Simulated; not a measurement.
Input:

Input:
```yaml
crystal:
  periodic: [false, false, false]
  atoms:
    - {symbol: Si, position_ang: [-0.00000000, -0.00000000, -0.55379891]}
    - {symbol: O, position_ang: [0.00000000, 0.00000000, 0.96914808]}
basis:
  gaussian:
    orbitals: 6-31G*
total_charge: 1
magnetization: {spin_polarized: true, initial_magnetization: 1}
correlation: {method: ccsd_t, electrons: outside_noble_gas}
```

### Question
Predict the final energy.

### Answer
-363.65042 Eh (CCSD(T)/6-31G*), for the ²Σ⁺ state of SiO⁺. The UHF reference (-363.39634 Eh) is a saddle point in orbital space and lies above the lowest UHF solution found (-363.41558 Eh), but gives the lowest coupled-cluster energy of the references tried. Its T1 diagnostic is large, 0.08, so the single-reference result calls for caution.
